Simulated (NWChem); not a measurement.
Species: trifluoromethane (CHF₃); SMILES FC(F)F

Computed with NWChem. Pople sets run with spherical d functions. Each level has its own optimisation; frequencies are unscaled.

For level B3LYP/6-31G*:

* **highest harmonic frequency (cm⁻¹)**: 3150
* **lowest (cm⁻¹)**: 498
* **zero-point energy (kcal/mol)**: 16.0
* **dipole (D)**: 1.42

Q: Estimate the same quantities for level Hartree-Fock/6-31G*.

A: The highest harmonic frequency (cm⁻¹) is 3410 and the lowest (cm⁻¹) is 550. The zero-point energy (kcal/mol) is 17.6 and the dipole (D) is 1.70.
